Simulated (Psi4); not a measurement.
# [SF3]+ (SMILES F[S+](F)F) at CCSD(T)/6-311+G(d,p)

Aim: the vertical ionisation energy of [SF3]+ at CCSD(T)/6-311+G**, from 2 runs. 

Program for the calculation: Psi4 1.11.

**1. The system as given**

[SF3]+: 4 atoms, total charge +1, spin state singlet. SMILES: `F[S+](F)F`. The coordinates come from a PBE0-D4/def2-TZVP relaxation.

Bond lengths: F1–S2 1.503 Å, S2–F3 1.503 Å, S2–F4 1.503 Å. Angles: F1–S2–F3 99.6°, F1–S2–F4 99.6°, F3–S2–F4 99.6°.

**2. A single-point energy at CCSD(T)/6-311+G(d,p)**

f3s.json reads:

```json
{
  "schema_name": "qcschema_input",
  "schema_version": 1,
  "molecule": {
    "schema_name": "qcschema_molecule",
    "schema_version": 2,
    "symbols": ["F", "S", "F", "F"],
    "geometry": [1.17733717, 0.36099438, 2.20674658, 0.81781677, -0.11066236, -0.57020596, -1.03069442, -2.26287145, -0.45088865, -0.96445952, 2.01253943, -1.18565197],
    "molecular_charge": 1,
    "molecular_multiplicity": 1,
    "fix_symmetry": "c1"
  },
  "driver": "energy",
  "model": {
    "method": "ccsd(t)",
    "basis": "6-311+G**"
  },
  "keywords": {
    "puream": true,
    "e_convergence": 1e-09,
    "d_convergence": 1e-08,
    "scf_type": "pk",
    "num_frozen_docc": 8
  }
}
```

The run is started by

```
$ psi4 --qcschema f3s.json -n 1 --memory 1600MB
```

stdout:

```text
Psi4 1.11 release

   => Loading Basis Set <=

    Name: 6-311+G**
    Role: ORBITAL
    Keyword: BASIS

         ---------------------------------------------------------
                                   SCF
                              RHF Reference
                        1 Threads,   1525 MiB Core
         ---------------------------------------------------------

  ==> Geometry <==

    Molecular point group: c1
    Full point group: C1

    Geometry (in Bohr), charge = 1, multiplicity = 1:

       Center              X                  Y                   Z               Mass
    ------------   -----------------  -----------------  -----------------  -----------------
         F            1.058078907981     0.377131736445     2.289896955826    18.998403162730
         S            0.698558507981    -0.094525003555    -0.487055584174    31.972071174400
         F           -1.149952682019    -2.246734093555    -0.367738274174    18.998403162730
         F           -1.083717782019     2.028676786445    -1.102501594174    18.998403162730

  Running in c1 symmetry.

  Rotational constants: A =      0.27942  B =      0.27942  C =      0.16834 [cm^-1]
  Rotational constants: A =   8376.87814  B =   8376.74924  C =   5046.64911 [MHz]
  Nuclear repulsion =  208.144192277426129

  Charge       = 1
  Multiplicity = 1
  Electrons    = 42
  Nalpha       = 21
  Nbeta        = 21

  ==> Algorithm <==

  SCF Algorithm Type is PK.
  DIIS enabled.
  MOM disabled.
  Fractional occupation disabled.
  Guess Type is SAD.
  Energy threshold   = 1.00e-09
  Density threshold  = 1.00e-08
  Integral threshold = 1.00e-12

  ==> Primary Basis <==

  Basis Set: 6-311+G**
    Blend: 6-311+G**
    Number of shells: 44
    Number of basis functions: 96
    Number of Cartesian functions: 100
    Spherical Harmonics?: true
    Max angular momentum: 2

  ==> Integral Setup <==

  Using in-core PK algorithm.
   Calculation information:
      Number of atoms:                   4
      Number of AO shells:              44
      Number of primitives:             82
      Number of atomic orbitals:       100
      Number of basis functions:        96

      Integral cutoff                 1.00e-12
      Number of threads:                 1

  Performing in-core PK
  Using 21682992 doubles for integral storage.
  We computed 431283 shell quartets total.
  Whereas there are 490545 unique shell quartets.

  ==> DiskJK: Disk-Based J/K Matrices <==

    J tasked:                  Yes
    K tasked:                  Yes
    wK tasked:                  No
    Memory [MiB]:             1144
    Schwarz Cutoff:          1E-12

  Minimum eigenvalue in the overlap matrix is 3.0220887837E-03.
  Reciprocal condition number of the overlap matrix is 4.6947405912E-04.
    Using symmetric orthogonalization.

  ==> Pre-Iterations <==

  SCF Guess: Superposition of Atomic Densities via on-the-fly atomic UHF (no occupation information).

   -------------------------
    Irrep   Nso     Nmo
   -------------------------
     A         96      96
   -------------------------
    Total      96      96
   -------------------------

  ==> Iterations <==

                        Total Energy        Delta E     RMS |[F,P]|

   @RHF iter SAD:  -696.07640179255179   -6.96076e+02   0.00000e+00
   @RHF iter   1:  -695.34360045290703    7.32801e-01   6.36062e-03 DIIS/ADIIS
   @RHF iter   2:  -695.46640354236058   -1.22803e-01   3.17195e-03 DIIS/ADIIS
   @RHF iter   3:  -695.49279914610315   -2.63956e-02   7.05227e-04 DIIS/ADIIS
   @RHF iter   4:  -695.49433753357084   -1.53839e-03   1.54027e-04 DIIS/ADIIS
   @RHF iter   5:  -695.49456327229041   -2.25739e-04   4.94412e-05 DIIS
   @RHF iter   6:  -695.49459497642056   -3.17041e-05   1.49756e-05 DIIS
   @RHF iter   7:  -695.49459796886470   -2.99244e-06   1.86723e-06 DIIS
   @RHF iter   8:  -695.49459800399234   -3.51276e-08   3.15697e-07 DIIS
   @RHF iter   9:  -695.49459800488842   -8.96080e-10   6.69756e-08 DIIS
   @RHF iter  10:  -695.49459800494185   -5.34328e-11   1.48872e-08 DIIS
   @RHF iter  11:  -695.49459800494412   -2.27374e-12   4.49823e-09 DIIS
  Energy and wave function converged.

  ==> Post-Iterations <==

    Orbital Energies [Eh]
    ---------------------

    Doubly Occupied:

       1A    -92.600270     2A    -26.691678     3A    -26.691676
       4A    -26.691649     5A     -9.577663     6A     -7.258234
       7A     -7.258234     8A     -7.254435     9A     -2.093119
      10A     -1.999469    11A     -1.999466    12A     -1.354675
      13A     -1.158101    14A     -1.158100    15A     -1.139974
      16A     -1.059706    17A     -1.059705    18A     -1.007191
      19A     -1.007190    20A     -0.992478    21A     -0.866102

    Virtual:

      22A     -0.185083    23A     -0.185081    24A     -0.102232
      25A     -0.080243    26A     -0.052641    27A     -0.052640
      28A     -0.010545    29A      0.101320    30A      0.104012
      31A      0.104013    32A      0.115460    33A      0.115460
      34A      0.131921    35A      0.184018    36A      0.189608
      37A      0.189608    38A      0.213624    39A      0.222775
      40A      0.222775    41A      0.243577    42A      0.330423
      43A      0.330423    44A      0.563728    45A      0.563728
      46A      0.577186    47A      0.804206    48A      0.906965
      49A      0.906971    50A      1.228046    51A      1.228048
      52A      1.250283    53A      1.296163    54A      1.296164
      55A      1.350092    56A      1.369750    57A      1.399184
      58A      1.399185    59A      1.612141    60A      1.662430
      61A      1.662433    62A      1.917340    63A      1.917342
      64A      1.969822    65A      3.786929    66A      3.830484
      67A      3.830486    68A      3.834798    69A      3.835504
      70A      3.845267    71A      3.845267    72A      3.858355
      73A      3.858356    74A      3.977612    75A      3.977614
      76A      4.016406    77A      4.179650    78A      4.436391
      79A      4.436396    80A      6.486556    81A      6.486691
      82A      6.486692    83A      6.549526    84A      6.584820
      85A      6.584821    86A      6.625964    87A      6.710478
      88A      6.710479    89A      8.269173    90A     17.893012
      91A     17.893013    92A     17.923250    93A     68.372154
      94A     68.372154    95A     68.391054    96A    191.994611

    Final Occupation by Irrep:
              A
    DOCC [    21 ]
    NA   [    21 ]
    NB   [    21 ]

  @RHF Final Energy:  -695.49459800494412

   => Energetics <=

    Nuclear Repulsion Energy =            208.1441922774261286
    One-Electron Energy =               -1365.4393493367449537
    Two-Electron Energy =                 461.8005590543747871
    Total Energy =                       -695.4945980049440095

Computation Completed

Properties will be evaluated at   0.000000,   0.000000,   0.000000 [a0]

Properties computed using the SCF density matrix

 Multipole Moments:

 ------------------------------------------------------------------------------------
     Multipole            Electronic (a.u.)      Nuclear  (a.u.)        Total (a.u.)
 ------------------------------------------------------------------------------------

 L = 1.  Multiply by 2.5417464519 to convert [e a0] to [Debye]
 Dipole X            :          0.1863921            0.5966121            0.7830042
 Dipole Y            :         -0.0252220           -0.0807302           -0.1059522
 Dipole Z            :         -0.1299486           -0.4159756           -0.5459241
 Magnitude           :                                                    0.9603930

 ------------------------------------------------------------------------------------

	total time  =          1 seconds =       0.02 minutes
 MINTS: Wrapper to libmints.

   Calculation information:
      Number of threads:                 1
      Number of atoms:                   4
      Number of AO shells:              44
      Number of SO shells:              44
      Number of primitives:             82
      Number of atomic orbitals:       100
      Number of basis functions:        96

      Number of irreps:                  1
      Integral cutoff                 1.00e-12
      Number of functions per irrep: [  96 ]

 OEINTS: Overlap, kinetic, potential, dipole, and quadrupole integrals
         stored in file 35.

      Computing two-electron integrals...done
      Computed 9570719 non-zero two-electron integrals.
        Stored in file 33.

	Wfn Parameters:
	--------------------
	Wavefunction         = CCSD_T
	Number of irreps     = 1
	Number of MOs        = 96
	Number of active MOs = 88
	AO-Basis             = NONE
	Semicanonical        = false
	Reference            = RHF
	Print Level          = 1

	IRREP	# MOs	# FZDC	# DOCC	# SOCC	# VIRT	# FZVR
	-----	-----	------	------	------	------	------
	 A	   96	    8	    13	    0	    75	    0
	Transforming integrals...
	IWL integrals will be deleted.
	(OO|OO)...
	Presorting SO-basis two-electron integrals.
	Sorting File: SO Ints (nn|nn) nbuckets = 1
	Constructing frozen core operators
	Starting first half-transformation.
	Sorting half-transformed integrals.
	First half integral transformation complete.
	Starting second half-transformation.
	Two-electron integral transformation complete.
	(OO|OV)...
	Starting second half-transformation.
	Two-electron integral transformation complete.
	(OO|VV)...
	Starting second half-transformation.
	Two-electron integral transformation complete.
	(OV|OO)...
	Starting first half-transformation.
	Sorting half-transformed integrals.
	First half integral transformation complete.
	Starting second half-transformation.
	Two-electron integral transformation complete.
	(OV|OV)...
	Starting second half-transformation.
	Two-electron integral transformation complete.
	(OV|VV)...
	Starting second half-transformation.
	Two-electron integral transformation complete.
	(VV|OO)...
	Starting first half-transformation.
	Sorting half-transformed integrals.
	First half integral transformation complete.
	Starting second half-transformation.
	Two-electron integral transformation complete.
	(VV|OV)...
	Starting second half-transformation.
	Two-electron integral transformation complete.
	(VV|VV)...
	Starting second half-transformation.
	Two-electron integral transformation complete.
	Frozen core energy     =   -743.87378138883651

	Size of irrep 0 of <ab|cd> integrals:     31.641 (MW) /    253.125 (MB)
	Total:                                    31.641 (MW) /    253.125 (MB)

	Size of irrep 0 of <ia|bc> integrals:      5.484 (MW) /     43.875 (MB)
	Total:                                     5.484 (MW) /     43.875 (MB)

	Size of irrep 0 of tijab amplitudes:       0.951 (MW) /      7.605 (MB)
	Total:                                     0.951 (MW) /      7.605 (MB)

	Nuclear Rep. energy          =    208.14419227742613
	SCF energy                   =   -695.49459800494412
	One-electron energy          =   -285.73946601600079
	Two-electron energy          =    125.97445712246436
	Reference energy             =   -695.49459800494685

	total time  =          4 seconds =       0.07 minutes
            **************************
            *                        *
            *        CCENERGY        *
            *                        *
            **************************

    Nuclear Rep. energy (wfn)     =  208.144192277426129
    SCF energy          (wfn)     = -695.494598004944123
    Reference energy    (file100) = -695.494598004946852

    Input parameters:
    -----------------
    Wave function   =     CCSD_T
    Reference wfn   =     RHF
    Brueckner       =     No
    Memory (Mbytes) =     1600.0
    Maxiter         =     50
    R_Convergence   =     1.0e-07
    E_Convergence   =     1.0e-09
    Restart         =     Yes
    DIIS            =     Yes
    AO Basis        =     NONE
    ABCD            =     NEW
    Cache Level     =     2
    Cache Type      =     LOW
    Print Level     =     1
    Num. of threads =     1
    # Amps to Print =     10
    Print MP2 Amps? =     No
    Analyze T2 Amps =     No
    Print Pair Ener =     No
    Local CC        =     No
    SCS-MP2         =     False
    SCSN-MP2        =     False
    SCS-CCSD        =     False

MP2 correlation energy -0.7572875086597316
                Solving CC Amplitude Equations
                ------------------------------
  Iter             Energy              RMS        T1Diag      D1Diag    New D1Diag    D2Diag
  ----     ---------------------    ---------   ----------  ----------  ----------   --------
     0        -0.757287508659732    0.000e+00    0.000000    0.000000    0.000000    0.128812
     1        -0.736238508686035    8.689e-02    0.013691    0.038398    0.038398    0.144513
     2        -0.756371534349918    3.272e-02    0.012845    0.035059    0.035059    0.153508
     3        -0.762058618636199    1.417e-02    0.015590    0.043728    0.043728    0.159739
     4        -0.761463235670090    3.608e-03    0.016184    0.045472    0.045472    0.160345
     5        -0.761473542342472    1.875e-03    0.016566    0.046853    0.046853    0.160441
     6        -0.761545645890976    4.958e-04    0.016663    0.047192    0.047192    0.160435
     7        -0.761524920360010    1.720e-04    0.016680    0.047254    0.047254    0.160404
     8        -0.761521493670308    3.756e-05    0.016682    0.047263    0.047263    0.160401
     9        -0.761523974819878    1.443e-05    0.016682    0.047264    0.047264    0.160401
    10        -0.761522701999245    5.287e-06    0.016682    0.047264    0.047264    0.160401
    11        -0.761522883723255    1.812e-06    0.016682    0.047264    0.047264    0.160401
    12        -0.761522835713527    6.998e-07    0.016682    0.047264    0.047264    0.160401
    13        -0.761522850337175    2.703e-07    0.016682    0.047264    0.047264    0.160401
    14        -0.761522854813844    9.746e-08    0.016682    0.047264    0.047264    0.160401
    15        -0.761522855922264    3.092e-08    0.016682    0.047264    0.047264    0.160401
    16        -0.761522855400883    8.940e-09    0.016682    0.047264    0.047264    0.160401
    17        -0.761522855324799    3.544e-09    0.016682    0.047264    0.047264    0.160401

    Iterations converged.

    Largest TIA Amplitudes:
              9   0        -0.0317808071
             10   1         0.0317803312
              4   1         0.0290391685
              5   0         0.0290390671
             12   3         0.0175340220
              6   7         0.0159091299
             12   6         0.0153895393
              3   6         0.0138234561
              6   3         0.0111047874
              9   1        -0.0109473155

    Largest TIjAb Amplitudes:
     12  12   1   1        -0.0533677858
     12  12   0   0        -0.0533676525
      5   5   0   0        -0.0202369495
      4   4   1   1        -0.0202366463
     12  12  24  24        -0.0200020447
     12  12   0  22         0.0180728080
     12  12  22   0         0.0180728080
     12  12   1  23        -0.0180726429
     12  12  23   1        -0.0180726429
      3  12   0   0        -0.0179547375

    SCF energy       (wfn)                    = -695.494598004944123
    Reference energy (file100)                = -695.494598004946852

    Opposite-spin MP2 correlation energy      =   -0.550102113179044
    Same-spin MP2 correlation energy          =   -0.207185395480688
    Singles MP2 correlation energy            =   -0.000000000000000
    MP2 correlation energy                    =   -0.757287508659732
      * MP2 total energy                      = -696.251885513606567

    Opposite-spin CCSD correlation energy     =   -0.578562983732477
    Same-spin CCSD correlation energy         =   -0.182959871592321
    Singles CCSD correlation energy           =    0.000000000000000
    CCSD correlation energy                   =   -0.761522855324799
      * CCSD total energy                     = -696.256120860271608

            **************************
            *                        *
            *        CCTRIPLES       *
            *                        *
            **************************

    Wave function   =    CCSD_T
    Reference wfn   =      RHF

    Nuclear Rep. energy (wfn)                =  208.144192277426129
    SCF energy          (wfn)                = -695.494598004944123
    Reference energy    (file100)            = -695.494598004946852
    CCSD energy         (file100)            =   -0.761522855324799
    Total CCSD energy   (file100)            = -696.256120860271608

    Number of ijk index combinations:              455
    Approx. words needed per explicit thread:         1687500
    Number of threads for explicit ijk threading:    1

    MKL num_threads set to 1 for explicit threading.

    (T) energy                                =   -0.023400759611123
      * CCSD(T) total energy                  = -696.279521619882757

    Psi4 run time: 0:00:35.97
```

The result, in JSON:

```text
{
 "driver": "energy",
 "model": {
  "method": "ccsd(t)",
  "basis": "6-311+G**"
 },
 "success": true,
 "return_result": -696.2795216198828,
 "properties": {
  "calcinfo_nbasis": 96,
  "calcinfo_nmo": 96,
  "calcinfo_nalpha": 21,
  "calcinfo_nbeta": 21,
  "calcinfo_natom": 4,
  "nuclear_repulsion_energy": 208.14419227742613,
  "return_energy": -696.2795216198828,
  "scf_one_electron_energy": -1365.439349336745,
  "scf_two_electron_energy": 461.8005590543748,
  "scf_dipole_moment": [0.7830042495586482, -0.10595219084659813, -0.5459241183327059],
  "scf_total_energy": -695.4945980049441,
  "scf_iterations": 11,
  "mp2_same_spin_correlation_energy": -0.20718539548068804,
  "mp2_opposite_spin_correlation_energy": -0.5501021131790436,
  "mp2_singles_energy": -5.0364670315649594e-27,
  "mp2_doubles_energy": -0.7572875086597316,
  "mp2_correlation_energy": -0.7572875086597316,
  "mp2_total_energy": -696.2518855136066,
  "ccsd_same_spin_correlation_energy": -0.18295987159232108,
  "ccsd_opposite_spin_correlation_energy": -0.578562983732477,
  "ccsd_singles_energy": 0.0,
  "ccsd_doubles_energy": -0.7615228553247981,
  "ccsd_correlation_energy": -0.7615228553247986,
  "ccsd_total_energy": -696.2561208602716,
  "ccsd_iterations": 17,
  "ccsd_prt_pr_correlation_energy": -0.7849236149359213,
  "ccsd_prt_pr_total_energy": -696.2795216198828
 }
}
```

Wall time 37 s (1 thread of Intel Xeon 6975P-C (Granite Rapids), shared host); peak memory 0.71 GiB.

(Part 1 of 2 ends here.)
